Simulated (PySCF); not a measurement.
Gas-phase reaction: 3 CH2CF2 + 2 CH3CF3 = 6 F2 + 2 C5H6 (cyclopentadiene)

Energies from PySCF, thermal terms from the rigid-rotor harmonic-oscillator model, ideal gas at 1 bar. † marks an energy on the PBE0/def2-TZVP geometry and frequencies; other levels use their own. 6-31G* has spherical d functions here. All species are closed-shell singlets. The harmonic model lacks anharmonicity and excited electronic states, which grow with temperature; levels with a mode under 35 cm⁻¹ are left out. Internal rotation in CH3CF3 is treated as a harmonic vibration of one conformer, which makes the entropy rough.

ΔH° and ΔS° at 298 K: HF/6-31G* 3182 kJ, 397 J/K; M06-2X/def2-TZVP† 3010 kJ, 392 J/K; PBE/def2-SVP 2840 kJ, 393 J/K; PBE/def2-TZVP† 2737 kJ, 392 J/K; PBE0/def2-QZVP† 2895 kJ, 392 J/K; ωB97X-V/def2-TZVP† 2893 kJ, 392 J/K.

### Question
With the heat capacities included, give log10 K (1 bar) at 500, 800, 1000, 1200, 1800 K from HF/6-31G*, M06-2X/def2-TZVP†, PBE/def2-SVP, PBE/def2-TZVP†, PBE0/def2-QZVP†, ωB97X-V/def2-TZVP†.

### Answer
```csv
T (K),HF/6-31G*,M06-2X/def2-TZVP†,PBE/def2-SVP,PBE/def2-TZVP†,PBE0/def2-QZVP†,ωB97X-V/def2-TZVP†
500,-311.7,-294.0,-276.2,-265.5,-281.9,-281.7
800,-187.1,-176.2,-165.0,-158.4,-168.6,-168.5
1000,-145.6,-137.0,-128.0,-122.7,-130.9,-130.8
1200,-118.0,-110.9,-103.4,-99.0,-105.8,-105.7
1800,-72.0,-67.4,-62.4,-59.5,-64.1,-64.0
```
